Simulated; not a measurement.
`CCCNC` from Hartree–Fock to CCSD(T)

Cartesian coordinates in Å:
```
C 2.0035 -0.8829 0.6166
C 0.5622 -0.7708 0.1513
C -0.0843 0.5380 0.5956
N -1.4699 0.7428 0.2286
C -1.7162 0.8462 -1.1922
H 2.0720 -0.8261 1.7069
H 2.6128 -0.0716 0.2080
H 2.4570 -1.8261 0.3046
H -0.0239 -1.6085 0.5486
H 0.5214 -0.8553 -0.9393
H 0.4936 1.3792 0.1922
H -0.0097 0.6164 1.6866
H -2.0475 0.0169 0.6332
H -1.4414 -0.0409 -1.7839
H -2.7758 1.0474 -1.3645
H -1.1537 1.6952 -1.5923
```

Total charge 0; spin multiplicity 1. The geometry is a stationary point of PBE0-D4/def2-TZVP. It is one conformer, not always the lowest. Frozen core, restricted reference. CBS rows extrapolate triple and quadruple zeta; past MP2 they add the triple-zeta difference.

```
     basis     HF (Eh)  MP2 corr.
def2-TZVPP  -212.39462   -0.92398
def2-QZVPP  -212.40510   -0.98310
```

Problem. Estimate the CCSD correlation energy and the (T) correction in each basis where they were run (hartree).

Solution. 
| basis | CCSD corr. | (T) |
| --- | --- | --- |
| def2-TZVPP | -0.97937 | -0.03736 |
| CBS(def2) | -1.08228 | as TZ |

Wall-clock times of runs on this molecule (16 atoms): PBE0-D4/def2-TZVPP single point, 2 s; PBE0-D4/def2-TZVP relaxation, 15 s; MP2/def2-QZVPP single point, 31 s; CCSD(T)/def2-TZVPP single point, 5.7 min. They ran on 4 threads of Intel Xeon Platinum 8581C. The hosts were shared with other jobs. The program was a development build.
